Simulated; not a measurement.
## Molecular dynamics of ClHSi

The input (input.yaml):

```yaml
crystal:
  periodic: [false, false, false]
  atoms:
    - { symbol: Si, position_ang: [-0.544287, 0.535877, -0.25] }
    - { symbol: Cl, position_ang: [1.276927, 0.337361, 0.739254] }
    - { symbol: H, position_ang: [-0.74364, -0.938038, -0.502555] }
basis:
  gaussian: { orbitals: def2-TZVP }
hamiltonian:
  xc: hf
md:
  timestep: 1.0
  n_steps: 250
  ensemble: nve
  temperature: 300.0
  initial_velocities: maxwell_boltzmann
  seed: 510045
  masses: [{ species: H, mass: 2.014 }]
scf:
  lower_state_search: "off"
```

Run as:

```bash
$ dft run input.yaml --threads 1 --pin off --max-ram 2048MiB --backend cpu --events-out ev --progress --plain --runs-dir out
```

It starts from a relaxed structure.

Output, in part (one step line in 5, the closing report, with atoms numbered from 0):

```
md step     0: t =     0.00 fs  T =   300.0 K  F+E_penalty+E_count = -20382.11390738 eV  E_kin = 0.038778 eV  conserved = -20382.07512938 eV  (23 SCF iters)
md step     5: t =     5.00 fs  T =    25.2 K  F+E_penalty+E_count = -20382.07767389 eV  E_kin = 0.003259 eV  conserved = -20382.07441510 eV  (23 SCF iters)
md step    10: t =    10.00 fs  T =   240.3 K  F+E_penalty+E_count = -20382.10602054 eV  E_kin = 0.031066 eV  conserved = -20382.07495472 eV  (22 SCF iters)
md step    15: t =    15.00 fs  T =    58.3 K  F+E_penalty+E_count = -20382.08203706 eV  E_kin = 0.007540 eV  conserved = -20382.07449725 eV  (22 SCF iters)
md step    20: t =    20.00 fs  T =   228.6 K  F+E_penalty+E_count = -20382.10457395 eV  E_kin = 0.029550 eV  conserved = -20382.07502366 eV  (22 SCF iters)
md step    25: t =    25.00 fs  T =   105.0 K  F+E_penalty+E_count = -20382.08815486 eV  E_kin = 0.013567 eV  conserved = -20382.07458820 eV  (22 SCF iters)
md step    30: t =    30.00 fs  T =   144.0 K  F+E_penalty+E_count = -20382.09328382 eV  E_kin = 0.018617 eV  conserved = -20382.07466726 eV  (22 SCF iters)
md step    35: t =    35.00 fs  T =   205.7 K  F+E_penalty+E_count = -20382.10152410 eV  E_kin = 0.026593 eV  conserved = -20382.07493118 eV  (22 SCF iters)
md step    40: t =    40.00 fs  T =   102.0 K  F+E_penalty+E_count = -20382.08781259 eV  E_kin = 0.013187 eV  conserved = -20382.07462527 eV  (23 SCF iters)
md step    45: t =    45.00 fs  T =   207.7 K  F+E_penalty+E_count = -20382.10171213 eV  E_kin = 0.026842 eV  conserved = -20382.07487033 eV  (22 SCF iters)
md step    50: t =    50.00 fs  T =    29.5 K  F+E_penalty+E_count = -20382.07825215 eV  E_kin = 0.003807 eV  conserved = -20382.07444476 eV  (23 SCF iters)
md step    55: t =    55.00 fs  T =   285.4 K  F+E_penalty+E_count = -20382.11202595 eV  E_kin = 0.036890 eV  conserved = -20382.07513609 eV  (22 SCF iters)
md step    60: t =    60.00 fs  T =    22.2 K  F+E_penalty+E_count = -20382.07717857 eV  E_kin = 0.002872 eV  conserved = -20382.07430697 eV  (23 SCF iters)
md step    65: t =    65.00 fs  T =   294.1 K  F+E_penalty+E_count = -20382.11311727 eV  E_kin = 0.038010 eV  conserved = -20382.07510691 eV  (22 SCF iters)
md step    70: t =    70.00 fs  T =    15.0 K  F+E_penalty+E_count = -20382.07634256 eV  E_kin = 0.001943 eV  conserved = -20382.07440005 eV  (23 SCF iters)
md step    75: t =    75.00 fs  T =   256.8 K  F+E_penalty+E_count = -20382.10819684 eV  E_kin = 0.033190 eV  conserved = -20382.07500719 eV  (22 SCF iters)
md step    80: t =    80.00 fs  T =    40.3 K  F+E_penalty+E_count = -20382.07963648 eV  E_kin = 0.005213 eV  conserved = -20382.07442347 eV  (22 SCF iters)
md step    85: t =    85.00 fs  T =   249.7 K  F+E_penalty+E_count = -20382.10735032 eV  E_kin = 0.032279 eV  conserved = -20382.07507097 eV  (22 SCF iters)
md step    90: t =    90.00 fs  T =    83.6 K  F+E_penalty+E_count = -20382.08534663 eV  E_kin = 0.010805 eV  conserved = -20382.07454154 eV  (22 SCF iters)
md step    95: t =    95.00 fs  T =   165.7 K  F+E_penalty+E_count = -20382.09614414 eV  E_kin = 0.021422 eV  conserved = -20382.07472188 eV  (22 SCF iters)
md step   100: t =   100.00 fs  T =   179.6 K  F+E_penalty+E_count = -20382.09807038 eV  E_kin = 0.023217 eV  conserved = -20382.07485374 eV  (22 SCF iters)
md step   105: t =   105.00 fs  T =   129.7 K  F+E_penalty+E_count = -20382.09147790 eV  E_kin = 0.016762 eV  conserved = -20382.07471550 eV  (22 SCF iters)
md step   110: t =   110.00 fs  T =   184.9 K  F+E_penalty+E_count = -20382.09870505 eV  E_kin = 0.023895 eV  conserved = -20382.07480966 eV  (22 SCF iters)
md step   115: t =   115.00 fs  T =    44.7 K  F+E_penalty+E_count = -20382.08025411 eV  E_kin = 0.005776 eV  conserved = -20382.07447761 eV  (23 SCF iters)
md step   120: t =   120.00 fs  T =   275.3 K  F+E_penalty+E_count = -20382.11071047 eV  E_kin = 0.035589 eV  conserved = -20382.07512165 eV  (22 SCF iters)
md step   125: t =   125.00 fs  T =    34.9 K  F+E_penalty+E_count = -20382.07886158 eV  E_kin = 0.004514 eV  conserved = -20382.07434791 eV  (23 SCF iters)
md step   130: t =   130.00 fs  T =   287.9 K  F+E_penalty+E_count = -20382.11229148 eV  E_kin = 0.037220 eV  conserved = -20382.07507136 eV  (22 SCF iters)
md step   135: t =   135.00 fs  T =    11.1 K  F+E_penalty+E_count = -20382.07583160 eV  E_kin = 0.001436 eV  conserved = -20382.07439525 eV  (23 SCF iters)
md step   140: t =   140.00 fs  T =   266.1 K  F+E_penalty+E_count = -20382.10944628 eV  E_kin = 0.034396 eV  conserved = -20382.07505002 eV  (22 SCF iters)
md step   145: t =   145.00 fs  T =    21.3 K  F+E_penalty+E_count = -20382.07711567 eV  E_kin = 0.002754 eV  conserved = -20382.07436199 eV  (23 SCF iters)
md step   150: t =   150.00 fs  T =   268.1 K  F+E_penalty+E_count = -20382.10976697 eV  E_kin = 0.034660 eV  conserved = -20382.07510743 eV  (22 SCF iters)
md step   155: t =   155.00 fs  T =    68.8 K  F+E_penalty+E_count = -20382.08340131 eV  E_kin = 0.008899 eV  conserved = -20382.07450185 eV  (22 SCF iters)
md step   160: t =   160.00 fs  T =   191.3 K  F+E_penalty+E_count = -20382.09951172 eV  E_kin = 0.024728 eV  conserved = -20382.07478338 eV  (22 SCF iters)
md step   165: t =   165.00 fs  T =   148.1 K  F+E_penalty+E_count = -20382.09390703 eV  E_kin = 0.019142 eV  conserved = -20382.07476467 eV  (22 SCF iters)
md step   170: t =   170.00 fs  T =   153.5 K  F+E_penalty+E_count = -20382.09464839 eV  E_kin = 0.019841 eV  conserved = -20382.07480779 eV  (22 SCF iters)
md step   175: t =   175.00 fs  T =   159.6 K  F+E_penalty+E_count = -20382.09537424 eV  E_kin = 0.020628 eV  conserved = -20382.07474590 eV  (22 SCF iters)
md step   180: t =   180.00 fs  T =    67.6 K  F+E_penalty+E_count = -20382.08325592 eV  E_kin = 0.008735 eV  conserved = -20382.07452044 eV  (23 SCF iters)
md step   185: t =   185.00 fs  T =   265.4 K  F+E_penalty+E_count = -20382.10940188 eV  E_kin = 0.034310 eV  conserved = -20382.07509218 eV  (22 SCF iters)
md step   190: t =   190.00 fs  T =    49.9 K  F+E_penalty+E_count = -20382.08085703 eV  E_kin = 0.006453 eV  conserved = -20382.07440439 eV  (23 SCF iters)
md step   195: t =   195.00 fs  T =   271.8 K  F+E_penalty+E_count = -20382.11016079 eV  E_kin = 0.035134 eV  conserved = -20382.07502634 eV  (22 SCF iters)
md step   200: t =   200.00 fs  T =     8.8 K  F+E_penalty+E_count = -20382.07553446 eV  E_kin = 0.001138 eV  conserved = -20382.07439679 eV  (23 SCF iters)
md step   205: t =   205.00 fs  T =   275.7 K  F+E_penalty+E_count = -20382.11072308 eV  E_kin = 0.035637 eV  conserved = -20382.07508598 eV  (22 SCF iters)
md step   210: t =   210.00 fs  T =    13.9 K  F+E_penalty+E_count = -20382.07611492 eV  E_kin = 0.001795 eV  conserved = -20382.07431979 eV  (23 SCF iters)
md step   215: t =   215.00 fs  T =   281.8 K  F+E_penalty+E_count = -20382.11155083 eV  E_kin = 0.036422 eV  conserved = -20382.07512890 eV  (22 SCF iters)
md step   220: t =   220.00 fs  T =    50.5 K  F+E_penalty+E_count = -20382.08099129 eV  E_kin = 0.006527 eV  conserved = -20382.07446404 eV  (23 SCF iters)
md step   225: t =   225.00 fs  T =   212.8 K  F+E_penalty+E_count = -20382.10235891 eV  E_kin = 0.027513 eV  conserved = -20382.07484630 eV  (22 SCF iters)
md step   230: t =   230.00 fs  T =   118.5 K  F+E_penalty+E_count = -20382.08998358 eV  E_kin = 0.015316 eV  conserved = -20382.07466796 eV  (22 SCF iters)
md step   235: t =   235.00 fs  T =   182.9 K  F+E_penalty+E_count = -20382.09853108 eV  E_kin = 0.023636 eV  conserved = -20382.07489532 eV  (22 SCF iters)
md step   240: t =   240.00 fs  T =   135.4 K  F+E_penalty+E_count = -20382.09219051 eV  E_kin = 0.017506 eV  conserved = -20382.07468464 eV  (22 SCF iters)
md step   245: t =   245.00 fs  T =    88.2 K  F+E_penalty+E_count = -20382.08596514 eV  E_kin = 0.011399 eV  conserved = -20382.07456608 eV  (23 SCF iters)
md step   250: t =   250.00 fs  T =   246.8 K  F+E_penalty+E_count = -20382.10694941 eV  E_kin = 0.031903 eV  conserved = -20382.07504689 eV  (22 SCF iters)
Total energy: -20382.10694941 eV, -749.0286149026 hartree
Atom 0 at    -0.547110     0.533381    -0.251804 Å, force     0.100416     0.502934     0.104113 eV/Å
Atom 1 at     1.279907     0.337792     0.740946 Å, force    -0.089969    -0.035714    -0.053261 eV/Å
Atom 2 at    -0.756723    -0.910816    -0.507173 Å, force    -0.010447    -0.467220    -0.050853 eV/Å
Dipole moment:    -0.233906    -0.073959    -0.136647 e Å
```

The run went to its last step. The conserved energy stayed within 0.28 meV per atom of its start (net change 0.027 meV per atom), so the integration is sound. The temperature averaged 0.51 of the 300 K drawn at the start: a run that starts near a minimum puts about half its kinetic energy into the potential. A run of 0.25 ps of so small a system gives no equilibrium averages.

The same pairs are bonded in the first frame and the last. Pairs count as bonded within 1.25 times the sum of covalent radii (0.12 Å more for H–H).

Last frame:

```xyz
3
Properties=species:S:1:pos:R:3
Si -0.547 0.533 -0.252
Cl 1.280 0.338 0.741
H -0.757 -0.911 -0.507
```

Time of the run: 2.1 min on 1 thread of Arm Neoverse V1, with other jobs on the host, peak memory 0.11 GiB.
